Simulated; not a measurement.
Born–Oppenheimer molecular dynamics of CH₆BCl (9 atoms, charge 0, multiplicity 1). It starts at the highest image of a converged band, a first-order saddle point between two minima.

Level of theory: RKS CAM-B3LYP/6-31G* in the program.

```
ensemble                      : NVE (velocity Verlet)
time step                     : 0.5 fs
steps asked                   : 200
starting velocities drawn for : 300 K
seed                          : 6706
```

First frame:

```xyz
9
Properties=species:S:1:pos:R:3
B -0.035 -0.266 0.269
C -0.009 0.051 1.930
H -0.954 -0.009 2.477
H 0.810 -0.322 2.552
H 0.199 1.115 1.760
H 1.037 -0.155 -0.229
H -1.043 0.106 -0.233
Cl -0.293 -2.423 0.325
H -0.147 -1.285 1.307
```

What does the run give?

All steps were run.

```json
{
  "steps done": "200",
  "time covered": "100 fs",
  "mean temperature over the second half": "2247 K",
  "spread of the potential energy over the second half": "11.5 meV per atom",
  "mean potential energy of the second half above the start": "-195.7 meV per atom"
}
```

The conserved energy stayed within 0.14 meV per atom of its start (net change 0.0023 meV per atom), so the integration is sound. The kinetic energy rose, since the run started high on the potential surface and went downhill. It ends in pieces (BClH2 + CH4), so much of that is their flight and rotation, not heat. A run of 0.1 ps of so small a system gives no equilibrium averages. The orbitals stay closed-shell, which can raise the energy where a bond breaks towards radicals; this wasn't checked here.

What happens to the structure?

Between its relaxed ends the band would form B1–Cl8, C2–H9 and break B1–C2, Cl8–H9. These pairs go: B1–Cl8 2.17 → 1.86 Å, C2–H9 1.48 → 1.12 Å, B1–C2 1.69 → 5.96 Å, Cl8–H9 1.51 → 6.67 Å. In the last frame they stand as after the step (other bonds may differ from the relaxed reactants and products). It ends as BClH2 + CH4. Pairs count as bonded within 1.25 times the sum of covalent radii (0.12 Å more for H–H). This is one draw of velocities; another would differ in detail.

How do temperature and energy run in time?


```tsv
time (fs)	T (K)	potential energy less start (eV)	conserved less start (meV/atom)
0	300	0.000	0.00
5	180	0.109	0.05
10	157	0.130	0.03
15	158	0.129	0.08
20	349	-0.044	0.04
25	608	-0.278	0.07
30	1068	-0.694	0.08
35	1530	-1.113	0.07
40	1849	-1.401	0.06
45	1896	-1.443	0.09
50	2174	-1.695	0.06
55	2351	-1.855	0.08
60	2234	-1.749	0.08
65	2040	-1.573	0.12
70	2103	-1.631	0.09
75	2297	-1.806	0.08
80	2332	-1.838	0.04
85	2144	-1.668	0.05
90	2155	-1.678	0.06
95	2426	-1.924	-0.04
100	2286	-1.797	0.00
```

The run took 4 min on 2 threads of Arm Neoverse V1, on a shared host, peak memory 0.12 GiB.
